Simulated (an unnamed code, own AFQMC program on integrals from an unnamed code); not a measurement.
Two steps: the unnamed code writes the Fock matrix and Cholesky factors of the valence space, and afqmc projects on them the lowest state that overlaps trial and start.

```yaml
crystal:
  periodic: [false, false, false]
  atoms:
    - {symbol: C, position_ang: [-0.598285, -0.871692, 2.268451]}
    - {symbol: O, position_ang: [-0.141705, -0.444030, 1.016402]}
    - {symbol: W, position_ang: [-0.297054, 0.567679, -0.506858]}
    - {symbol: C, position_ang: [0.550010, 0.001217, -2.276473]}
    - {symbol: S, position_ang: [-1.811433, 2.025072, -0.710635]}
    - {symbol: H, position_ang: [-1.224271, -0.101539, 2.744731]}
    - {symbol: H, position_ang: [-1.186158, -1.795114, 2.148955]}
    - {symbol: H, position_ang: [0.269606, -1.081538, 2.912308]}
    - {symbol: H, position_ang: [1.341514, 0.795107, -2.081745]}
    - {symbol: H, position_ang: [0.071635, 0.231992, -3.237043]}
    - {symbol: H, position_ang: [1.047150, -0.980526, -2.289882]}
basis:
  gaussian: {orbitals: def2-SVP}
magnetization: {spin_polarized: false}
correlation: {method: ccsd_t, electrons: outside_noble_gas, hamiltonian_folder: ham}
```

```sh
$ dft run in.yaml --threads 1 --pin off --events-out ev --progress --plain --max-ram 24576MiB --backend cuda --devices 0, --max-vram 18GiB
```

afqmc runs on the folder ham with

```
--method phaseless --trial cisd --walkers 1900 --populations 20 --least-time 60 --time-step 0.005 --steps-per-block 50 --equilibration-blocks 40 --max-blocks 4000 --target-error 0.00034 --factor-cut 1e-05 --seed 1034 --release-times 0.24,0.48,0.8,1.2 --release-step 0.04 --release-every 5 --taylor-order 6
```

Times are imaginary, in 1/Eh. The walk had a cap of 511 s. With eight or more populations the least sampling time is a fifth of least-time, and the error comes from their spread. Core potentials past Kr, no spin–orbit coupling.

afqmc prints:

```
orbitals 110  electrons 16 16  factors 958 of 1207
reference energy -617.77086895 Eh
CCSD correlation -0.82445144 Eh in 18 cycles, weight of the determinant in the CISD state 0.7073
energy of the start -618.595310 Eh
 block  time / (1/Eh)  mean weight  energy / Eh
     1     0.250  0.9995  -618.554204
     2     0.500  1.0004  -618.569870
     3     0.750  0.9994  -618.586932
     4     1.000  1.0006  -618.601029
     5     1.250  0.9997  -618.612719
     7     1.750  1.0007  -618.620866
     9     2.250  1.0011  -618.623508
    13     3.250  0.9994  -618.634772
    21     5.250  0.9998  -618.634039
    29     7.250  0.9995  -618.644231
    37     9.250  1.0001  -618.640949
    45    11.250  1.0010  -618.634899
    49    12.250  1.0004  -618.628938
    53    13.250  0.9995  -618.629277
    61    15.250  0.9997  -618.634998
    69    17.250  1.0006  -618.635606
    77    19.250  1.0010  -618.648000
    85    21.250  1.0007  -618.642295
    93    23.250  1.0000  -618.633850
   101    25.250  0.9998  -618.644651
   109    27.250  0.9998  -618.638561
   117    29.250  1.0006  -618.638342
   125    31.250  1.0009  -618.639453
   133    33.250  0.9993  -618.637570
   141    35.250  1.0005  -618.641236
   149    37.250  0.9997  -618.629995
   157    39.250  0.9995  -618.635924
   165    41.250  1.0000  -618.640654
   169    42.250  0.9991  -618.631790
error from the spread of 20 populations
released: time / (1/Eh)  energy / Eh  error  mean overlap
  0.24  -618.636173  0.000673  0.9939
  0.48  -618.636632  0.001089  0.9897
  0.80  -618.636294  0.001403  0.9816
  1.20  -618.633303  0.001688  0.9972
energy -618.635921 +/- 0.000747 Eh
(rows thinned)
```

The run passed its tests (sampling time, drift between the halves within three errors, error under three times the target), which doesn't prove that it has relaxed, ending at its cap on processor time.

Against this walk (error 20.3 meV) on the same determinant: CCSD(T) 101.3 meV higher. The error is statistical and leaves out the bias of the constraint. None of these is a sure reference here. Released to 0.80 1/Eh the energy moves by -10 ± 43 meV (both errors), within twice the noise.

Cautions: constraint bias not in the error; error above the target (20.3 against 9.3 meV); no spin-orbit coupling; outer-core shells of the metal frozen; higher spins were not checked; restricted determinant unstable towards unrestricted (UHF 112 meV lower, ⟨S²⟩ 0.56).

The walk took 8.5 min on 1 × NVIDIA H100 80GB HBM3 with 2 threads of AMD EPYC 7R13 Processor (Zen 3), on a shared host (the card was shared). The log's last line is the phaseless energy.
